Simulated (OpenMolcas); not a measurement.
# A workflow on C4H5N (3-butenenitrile)

We compute the energy (HF/ANO-RCC-MB), then a single-point energy (CASSCF(6,6)/ANO-RCC-VDZ) of C4H5N (3-butenenitrile). 

The calculation is run with OpenMolcas 26.06.

## (1) Starting point

C4H5N: 10 atoms, total charge 0, spin state singlet. SMILES: `C=CCC#N`. Geometry: relaxed at PBE0-D4/def2-TZVP. This is one conformer, not always the lowest.

Bond lengths: C1–C2 1.322 Å, C2–C3 1.502 Å, C3–C4 1.453 Å, C4–N5 1.149 Å, C1–H6 1.085 Å, C1–H7 1.083 Å, C2–H8 1.086 Å, C3–H9 1.096 Å, C3–H10 1.096 Å. Some angles: C1–C2–C3 125.6°, C2–C3–C4 113.9°, C3–C4–N5 179.2°, C1–C2–H8 120.3°, C3–C2–H8 114.1°, C2–C1–H6 121.8°, C2–C1–H7 120.8°, C2–C3–H9 110.1°, C2–C3–H10 110.1°, C4–C3–H9 108.3°.

## (2) The energy at HF/ANO-RCC-MB (DKH2) (run 1)

input.xyz reads:

```xyz
10

C     -1.129800    -0.688300    -0.726400
C     -0.331500    -0.736700     0.326700
C      0.719500     0.278700     0.674500
C      0.811600     1.377200    -0.272100
N      0.873900     2.238900    -1.029700
H     -1.078900     0.123300    -1.444900
H     -1.863000    -1.465500    -0.902800
H     -0.403000    -1.561200     1.030500
H      0.524400     0.697000     1.668600
H      1.702000    -0.202800     0.738800
```

step1.input reads:

```
* C4H5N Hartree-Fock
&GATEWAY
COORD = input.xyz
BASIS = ANO-RCC-MB
GROUP = NoSym
&SEWARD
&SCF
PRORBITALS = 0
```

Command:

```
$ export MOLCAS_MEM=1860
$ pymolcas step1.input > step1.log
```

Log:

```text
--- Start Module: gateway ---
[...]
--- Stop Module: gateway /rc=_RC_ALL_IS_WELL_ ---
--- Start Module: seward ---
[...]
      Basis functions           30
--- Stop Module: seward /rc=_RC_ALL_IS_WELL_ ---
[...]
--- Start Module: scf ---
[...]
       Convergence after  12 Iterations
[...]
::    Total SCF energy                               -208.6201193648
[...]
      Total spin, S                                     0.0000000000
[...]
      Total electronic charge=   36.000000
      Total            charge=   -0.000000
[...]
      Dipole Moment (debye):
      Origin of the operator (angstrom)=    0.1782    0.4728   -0.1982
                   X= -1.8005E-01               Y= -2.3700E+00               Z=  2.0687E+00           Total=  3.1510E+00
      Quadrupole Moment (debye*angstrom):
[...]
--- Stop Module: scf /rc=_RC_ALL_IS_WELL_ ---
[...]
```

It took 3.3 s on 1 thread of Arm Neoverse V2, shared host; peak memory 0.38 GiB.

## (3) The energy at CASSCF(6,6)/ANO-RCC-VDZ (DKH2, RICD fitting) (run 2)

input.xyz is that of step 2.

step2.inp reads:

```
&gateway
coord=input.xyz
basis=ANO-RCC-MB
group=NoSym
&seward
&rasscf
fileorb=$CurrDir/step1.ScfOrb
alter=6
1 8 16
1 9 17
1 10 18
1 19 22
1 20 23
1 21 30
spin=1
nactel=6 0 0
inactive=15
ras2=6
orblisting=Nothing
>>> COPY $Project.RunFile RUNFIL1
>>> COPY $Project.RasOrb INPORB
&gateway
coord=input.xyz
basis=ANO-RCC-VDZ
group=NoSym
ricd
&seward
>>> COPY $Project.RunFile RUNFIL2
&expbas
&rasscf
fileorb=$Project.ExpOrb
spin=1
nactel=6 0 0
inactive=15
ras2=6
orblisting=Nothing
orbappear=Compact
```

Command:

```
$ export MOLCAS_MEM=1860
$ pymolcas step2.inp > step2.log
```

Log:

```text
--- Start Module: gateway ---

                                              &GATEWAY

                       available to each process: 1.9 GB of memory, 1 thread

++    Symmetry information:
      ---------------------

                    Character Table for C1

                             E
                    a        1  x, y, xy, Rz, z, xz, Ry, yz, Rx, I
--

++    Basis set information:
      ----------------------

      Basis set label: C.ANO-RCC...2S1P.

      Electronic valence basis set:
      ------------------
      Associated Effective Charge   6.000000 au
      Associated Actual Charge      6.000000 au
      Nuclear Model: Point charge

      Shell  nPrim  nBasis  Cartesian Spherical Contaminant
         s      14       2        X
         p       9       1        X

      Basis set label: N.ANO-RCC...2S1P.

      Electronic valence basis set:
      ------------------
      Associated Effective Charge   7.000000 au
      Associated Actual Charge      7.000000 au
      Nuclear Model: Point charge

      Shell  nPrim  nBasis  Cartesian Spherical Contaminant
         s      14       2        X
         p       9       1        X

      Basis set label: H.ANO-RCC...1S.

[... 227 lines left out ...]
                                         RASSCF iterations: Energy and convergence statistics
[... 20 lines left out ...]
      printout of CI-coefficients larger than  0.05 for root  1
[... 7 lines left out ...]
      Natural orbitals and occupation numbers for root  1
[... 10 lines left out ...]
      RASSCF energy for state  1                   -208.66136478
[... 13 lines left out ...]
      Von Neumann Entropy (Root   1) =  0.20231
[... 78 lines left out ...]
      Spin density orbitals for root   1 are written to the SPDORB.1 file
[... 303 lines left out ...]
      No convergence after200 iterations
[... 11 lines left out ...]
      energy=    -208.891902
[... 10 lines left out ...]
      *                                                    Final results                                                     *
[... 16 lines left out ...]
      Final state energy(ies):
[... 32 lines left out ...]
      Dipole Moment (debye):
[... 17 lines left out ...]
++    Static properties:
      ------------------

      LoProp Charges per center

                   C1       C2       C3       C4       N5       H6       H7       H8       H9       H10
      Nuclear      6.0000   6.0000   6.0000   6.0000   7.0000   1.0000   1.0000   1.0000   1.0000   1.0000
      Electronic  -6.2183  -6.0931  -6.1723  -5.8798  -7.2405  -0.8848  -0.8865  -0.8929  -0.8668  -0.8649

      Total       -0.2183  -0.0931  -0.1723   0.1202  -0.2405   0.1152   0.1135   0.1071   0.1332   0.1351
--

      Natural Bond Order analysis for root number:  1

++    Natural Bond Order analysis
      ---------------------------
      Based on LoProp computed density
      -------------------------------------------------------------------------------------
      Atom A       Atom B       Bond Order
        C1           C2             0.778
      -------------------------------------------------------------------------------------
      NBO located      1.555 electrons involved in    1 bonds.
      NBO located      0.999 non-bonded electrons on atom C1
      NBO located      0.999 non-bonded electrons on atom C2
      NBO located      1.000 non-bonded electrons on atom C3
      NBO located      0.998 non-bonded electrons on atom C4
      NBO located      0.997 non-bonded electrons on atom N5
      The remaining   14.939 electrons are to be considered as diffuse
--

--

      Average orbitals are written to the RASORB file
      Natural orbitals for root   1 are written to the RASORB.1 file
      Spin density orbitals for root   1 are written to the SPDORB.1 file

--- Stop Module: rasscf /rc=_RC_NOT_CONVERGED_ ---
--- Module rasscf spent 11 seconds ---

.#######################.
.# Convergence problem #.
.#######################.

    Timing: Wall=16.32 User=14.69 System=1.51
```

Run time: 17 s. Hardware: 1 thread of Arm Neoverse V2, shared host; peak memory 0.38 GiB.

The iterations ended before the threshold was met.

## (4) Summary of results

| quantity | value |
| --- | --- |
| run 1, HF/ANO-RCC-MB: total energy | -208.62012 Eh |
| run 1, HF/ANO-RCC-MB: dipole moment | 3.15 D |
| run 1, HF/ANO-RCC-MB: HOMO energy | -12.02 eV |
| run 1, HF/ANO-RCC-MB: LUMO energy | 4.54 eV |
| run 1, HF/ANO-RCC-MB: HOMO–LUMO gap | 16.55 eV |
| run 2, CASSCF(6,6)/ANO-RCC-VDZ | no result (not converged) |

**Reading.** 1 of the 2 runs did not end normally.
